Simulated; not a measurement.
Nudged elastic band run: F2H6Si

The input (input.yaml):

```yaml
crystal:
  periodic: [false, false, false]
  atoms:
    - { symbol: Si, position_ang: [-1.070884, -0.654905, -0.321345] }
    - { symbol: H, position_ang: [-0.287989, -0.561795, 0.96299] }
    - { symbol: H, position_ang: [-1.919222, -1.875136, -0.177862] }
    - { symbol: H, position_ang: [-0.13046, -0.830065, -1.459279] }
    - { symbol: H, position_ang: [-1.923034, 0.554116, -0.452319] }
    - { symbol: H, position_ang: [1.345307, 1.426907, -0.067807] }
    - { symbol: F, position_ang: [0.669454, 1.750375, -0.627104] }
    - { symbol: H, position_ang: [1.274767, -0.168747, 1.113684] }
    - { symbol: F, position_ang: [2.04216, 0.359352, 1.029141] }
basis:
  gaussian: { orbitals: def2-SVP }
hamiltonian:
  xc: pbe0
  dispersion: d4
neb:
  order_check: false
  images: 6
  f_tol: 0.05
  max_iterations: 60
  climbing: false
  final_atoms:
    - { symbol: Si, position_ang: [-1.17148208, -0.05696425, -0.77949344] }
    - { symbol: H, position_ang: [0.94979832, -1.5736371, 1.2542705] }
    - { symbol: H, position_ang: [-1.76946643, -0.58771914, 0.47186966] }
    - { symbol: H, position_ang: [-0.33812839, -1.073179, -1.47105683] }
    - { symbol: H, position_ang: [-2.21447589, 0.49270073, -1.68436277] }
    - { symbol: H, position_ang: [1.31129665, 1.31881768, 0.44617311] }
    - { symbol: F, position_ang: [-0.19329604, 1.20622999, -0.37424868] }
    - { symbol: H, position_ang: [1.31995296, -0.90737654, 1.22769581] }
    - { symbol: F, position_ang: [2.10589991, 1.18122962, 0.90925165] }
  initial_path:
    images:
      - { positions_ang: [[-1.070884, -0.654905, -0.321345], [-0.287989, -0.561795, 0.96299], [-1.919222, -1.875136, -0.177862], [-0.13046, -0.830065, -1.459279], [-1.923034, 0.554116, -0.452319], [1.345307, 1.426907, -0.067807], [0.669454, 1.750375, -0.627104], [1.274767, -0.168747, 1.113684], [2.04216, 0.359352, 1.029141]] }
      - { positions_ang: [[-1.0299168, -0.58121344, -0.37583995], [-0.14231728, -0.59842232, 0.9555157], [-1.86029557, -1.7894895, -0.14925382], [-0.16773269, -0.83088317, -1.53520986], [-1.8991191, 0.60060933, -0.41886841], [1.32551876, 1.34703571, -0.01364754], [0.58781868, 1.56705816, -0.64077199], [1.20297384, -0.1732184, 1.13323757], [1.98316916, 0.45862564, 1.04493729]] }
      - { positions_ang: [[-0.9889496, -0.50752189, -0.4303349], [0.00335444, -0.63504964, 0.9480414], [-1.80136915, -1.70384301, -0.12064564], [-0.20500539, -0.83170135, -1.61114072], [-1.87520419, 0.64710267, -0.38541781], [1.30573053, 1.26716443, 0.04051192], [0.50618335, 1.38374132, -0.65443997], [1.13118068, -0.17768981, 1.15279114], [1.92417832, 0.55789928, 1.06073359]] }
      - { positions_ang: [[-0.94798239, -0.43383033, -0.48482985], [0.14902617, -0.67167697, 0.9405671], [-1.74244272, -1.61819651, -0.09203746], [-0.24227808, -0.83251952, -1.68707158], [-1.85128929, 0.693596, -0.35196722], [1.28594229, 1.18729314, 0.09467139], [0.42454803, 1.20042448, -0.66810796], [1.05938752, -0.18216121, 1.1723447], [1.86518748, 0.65717291, 1.07652988]] }
      - { positions_ang: [[-0.96235355, -0.34841023, -0.55027963], [0.32585293, -0.81622584, 0.9821786], [-1.72104907, -1.43427981, 0.00078135], [-0.271945, -0.86725009, -1.68875413], [-1.89292384, 0.68482239, -0.52797347], [1.28108367, 1.17185181, 0.16809712], [0.30129802, 1.12268948, -0.63198577], [1.06584266, -0.28767971, 1.1886321], [1.87429318, 0.774584, 1.05940283]] }
      - { positions_ang: [[-1.03206306, -0.25126157, -0.62668423], [0.53383472, -1.06869626, 1.0728759], [-1.73718819, -1.15209292, 0.15781078], [-0.29400613, -0.93589306, -1.61618836], [-2.00010786, 0.62078184, -0.91343657], [1.29115466, 1.22084043, 0.26078912], [0.13643334, 1.15053632, -0.54607341], [1.15054609, -0.49424532, 1.20165334], [1.95149542, 0.91013254, 1.00935244]] }
      - { positions_ang: [[-1.10177257, -0.15411291, -0.70308884], [0.74181652, -1.32116668, 1.1635732], [-1.75332731, -0.86990603, 0.31484022], [-0.31606726, -1.00453603, -1.5436226], [-2.10729187, 0.55674129, -1.29889967], [1.30122565, 1.26982906, 0.35348111], [-0.02843135, 1.17838315, -0.46016104], [1.23524952, -0.70081093, 1.21467457], [2.02869767, 1.04568108, 0.95930204]] }
      - { positions_ang: [[-1.17148208, -0.05696425, -0.77949344], [0.94979832, -1.5736371, 1.2542705], [-1.76946643, -0.58771914, 0.47186966], [-0.33812839, -1.073179, -1.47105683], [-2.21447589, 0.49270073, -1.68436277], [1.31129665, 1.31881768, 0.44617311], [-0.19329604, 1.20622999, -0.37424868], [1.31995296, -0.90737654, 1.22769581], [2.10589991, 1.18122962, 0.90925165]] }
```

Run as:

```bash
$ dft run input.yaml --threads 2 --pin off --max-ram 3072MiB --backend cpu --events-out ev --progress --plain --runs-dir out
```

Output, in part (warnings, iteration lines, the closing report on the highest movable image, with atoms numbered from 0):

```
NEB end point (image 0): max|allowed force component| = 1.093e-2 eV/Å (the criterion of neb.relax_end_points is 1.000e-2)
NEB end point (image 7): max|allowed force component| = 5.803e-3 eV/Å (the criterion of neb.relax_end_points is 1.000e-2)
NEB iter   1: max|band force component| = 4.225e0 eV/Å  barrier→ = 1.8228 eV  barrier← = 2.5735 eV  Δτ_max = 0.1980 Å  (180 SCF iters)
NEB iter   2: max|band force component| = 2.238e0 eV/Å  barrier→ = 1.2860 eV  barrier← = 2.0368 eV  Δτ_max = 0.2000 Å  (159 SCF iters)
NEB iter   3: max|band force component| = 1.042e0 eV/Å  barrier→ = 1.1445 eV  barrier← = 1.8953 eV  Δτ_max = 0.1806 Å  (157 SCF iters)
NEB iter   4: max|band force component| = 5.615e-1 eV/Å  barrier→ = 1.2364 eV  barrier← = 1.9872 eV  Δτ_max = 0.1313 Å  (153 SCF iters)
NEB iter   5: max|band force component| = 3.770e-1 eV/Å  barrier→ = 1.1385 eV  barrier← = 1.8893 eV  Δτ_max = 0.0548 Å  (149 SCF iters)
NEB iter   6: max|band force component| = 2.694e-1 eV/Å  barrier→ = 1.1355 eV  barrier← = 1.8863 eV  Δτ_max = 0.0626 Å  (153 SCF iters)
NEB iter   7: max|band force component| = 2.141e-1 eV/Å  barrier→ = 1.1185 eV  barrier← = 1.8693 eV  Δτ_max = 0.1689 Å  (153 SCF iters)
NEB iter   8: max|band force component| = 4.655e-1 eV/Å  barrier→ = 1.0745 eV  barrier← = 1.8252 eV  Δτ_max = 0.0849 Å  (153 SCF iters)
NEB iter   9: max|band force component| = 4.556e-1 eV/Å  barrier→ = 1.0263 eV  barrier← = 1.7770 eV  Δτ_max = 0.0855 Å  (147 SCF iters)
NEB iter  10: max|band force component| = 4.366e-1 eV/Å  barrier→ = 0.9907 eV  barrier← = 1.7415 eV  Δτ_max = 0.0747 Å  (145 SCF iters)
NEB iter  11: max|band force component| = 2.342e-1 eV/Å  barrier→ = 0.9373 eV  barrier← = 1.6880 eV  Δτ_max = 0.0549 Å  (150 SCF iters)
NEB iter  12: max|band force component| = 7.366e-2 eV/Å  barrier→ = 0.9380 eV  barrier← = 1.6888 eV  Δτ_max = 0.0811 Å  (148 SCF iters)
NEB iter  13: max|band force component| = 2.397e-1 eV/Å  barrier→ = 0.8469 eV  barrier← = 1.5977 eV  Δτ_max = 0.0398 Å  (149 SCF iters)
NEB iter  14: max|band force component| = 9.339e-2 eV/Å  barrier→ = 0.8712 eV  barrier← = 1.6219 eV  Δτ_max = 0.0407 Å  (152 SCF iters)
NEB iter  15: max|band force component| = 6.958e-2 eV/Å  barrier→ = 0.9265 eV  barrier← = 1.6773 eV  Δτ_max = 0.0252 Å  (154 SCF iters)
NEB iter  16: max|band force component| = 5.071e-2 eV/Å  barrier→ = 0.9307 eV  barrier← = 1.6815 eV  Δτ_max = 0.0232 Å  (152 SCF iters)
NEB iter  17: max|band force component| = 6.777e-2 eV/Å  barrier→ = 0.9355 eV  barrier← = 1.6863 eV  Δτ_max = 0.0116 Å  (153 SCF iters)
NEB iter  18: max|band force component| = 3.764e-2 eV/Å  barrier→ = 0.9394 eV  barrier← = 1.6901 eV  Δτ_max = 0.0000 Å  (266 SCF iters)
Total energy: -13392.37259767 eV, -492.1606152883 hartree
Atom 0 at    -0.877491    -0.421423    -0.437273 Å, force    -0.050517    -0.371518     0.101422 eV/Å
Atom 1 at     0.249519    -0.778066     0.612111 Å, force    -0.352194     0.217465    -0.112031 eV/Å
Atom 2 at    -1.808418    -1.301454     0.323020 Å, force    -0.264448    -0.331291    -0.169700 eV/Å
Atom 3 at    -0.235009    -1.070393    -1.612996 Å, force    -0.072375    -0.107341    -0.073543 eV/Å
Atom 4 at    -1.795741     0.641274    -0.977461 Å, force     0.220118     0.001553     0.265018 eV/Å
Atom 5 at     1.014132     1.249909     0.343334 Å, force    -0.287836     0.250856    -0.221701 eV/Å
Atom 6 at     0.164355     1.423113    -0.130713 Å, force     0.358523     0.452692    -0.015619 eV/Å
Atom 7 at     1.315457    -0.241938     0.891052 Å, force     0.434469     0.301329     0.109394 eV/Å
Atom 8 at     1.973295     0.499080     0.989025 Å, force     0.014259    -0.413746     0.116760 eV/Å
Dipole moment:     0.099070    -0.053834     0.074732 e Å
```

It converged. No image climbed, so the highest image needn't sit at the top of the path. The orbitals stay closed-shell, which can raise the energy where a bond breaks towards radicals; this wasn't checked here.

Final band (atoms are numbered from 1 in the order of the input):

```json
{"image": "0", "path coordinate (Å)": "0.00", "energy (eV)": "0.00", "Si1–H2 (Å)": "1.51", "H6–F7 (Å)": "0.93", "H8–F9 (Å)": "0.94"}
{"image": "1", "path coordinate (Å)": "0.63", "energy (eV)": "0.04", "Si1–H2 (Å)": "1.50", "H6–F7 (Å)": "0.93", "H8–F9 (Å)": "0.93"}
{"image": "2", "path coordinate (Å)": "1.25", "energy (eV)": "0.29", "Si1–H2 (Å)": "1.51", "H6–F7 (Å)": "0.94", "H8–F9 (Å)": "0.94"}
{"image": "3", "path coordinate (Å)": "1.88", "energy (eV)": "0.94", "Si1–H2 (Å)": "1.58", "H6–F7 (Å)": "0.99", "H8–F9 (Å)": "1.00"}
{"image": "4", "path coordinate (Å)": "2.50", "energy (eV)": "0.58", "Si1–H2 (Å)": "1.87", "H6–F7 (Å)": "1.37", "H8–F9 (Å)": "1.46"}
{"image": "5", "path coordinate (Å)": "3.13", "energy (eV)": "-0.44", "Si1–H2 (Å)": "2.31", "H6–F7 (Å)": "1.59", "H8–F9 (Å)": "1.87"}
{"image": "6", "path coordinate (Å)": "3.76", "energy (eV)": "-0.72", "Si1–H2 (Å)": "2.84", "H6–F7 (Å)": "1.71", "H8–F9 (Å)": "2.16"}
{"image": "7", "path coordinate (Å)": "4.38", "energy (eV)": "-0.75", "Si1–H2 (Å)": "3.31", "H6–F7 (Å)": "1.72", "H8–F9 (Å)": "2.25"}
```

Run time: 47 s on 2 threads of AMD EPYC 9R45 96-Core Processor (Zen 5), with other jobs on the host, peak memory 0.2 GiB.
